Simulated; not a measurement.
We consider chalcopyrite AgGaSe2, described by PBEsol-D3(BJ) (PAW).

Numerical settings: plane-wave cutoff 520 eV, 8×8×8 k mesh, Fermi–Dirac smearing 0.01 eV, no spin polarisation, scalar-relativistic PAW data made under PBE.

Equation-of-state points:

| V (Å³/atom) | E − E_lowest (meV/atom) |
|---|---|
| 22.568 | 8.40 |
| 23.038 | 2.03 |
| 23.509 | 0.00 |
| 23.979 | 1.86 |
| 24.449 | 7.18 |

Q: What bulk modulus B0 and pressure derivative B′ does a third-order Birch–Murnaghan fit give?

A: V0 = 23.510 Å³/atom, B0 = 66.0 GPa, B′ = 4.6 (fit to the energies at full precision).

Shape and atoms are relaxed at each volume.

Note: the bulk modulus comes from volumes at which shape and atoms were relaxed.

The computed numbers hold no vibrational or temperature effects.

Cost on a shared machine: very roughly 28 core-minutes.

The program is a first-principles code.
